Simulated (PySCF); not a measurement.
Gas-phase reaction: 3 (CH₃)₂SiF₂ + 2 Si = 3 F₂ + 3 H₃SiCCH + 2 SiH₃

Computed with PySCF and rigid-rotor harmonic-oscillator thermochemistry at 1 bar. † marks an energy on the PBE0/def2-TZVP geometry and frequencies. MP2 freezes the core. Open shells (unrestricted): Si (multiplicity 3), SiH₃ (multiplicity 2); the rest are closed-shell singlets. Spin-orbit splitting is ignored; it lowers the true energy and changes the entropy of Si. MP2 isn't extrapolated to the basis-set limit.

BLYP/def2-TZVP† gives ΔH°(298 K) = 2701 kJ.

Task: What do MP2/def2-TZVPP†, HF/def2-TZVP†, r2SCAN/def2-TZVP† give?

Result: MP2/def2-TZVPP†: 3046 kJ; HF/def2-TZVP†: 3118 kJ; r2SCAN/def2-TZVP†: 2951 kJ. For scale, ΔH°(298 K) is 2701 kJ at this level, 2972 kJ at ωB97M-V/def2-TZVP†, and runs from 2078 to 3131 kJ over the 19 levels computed.
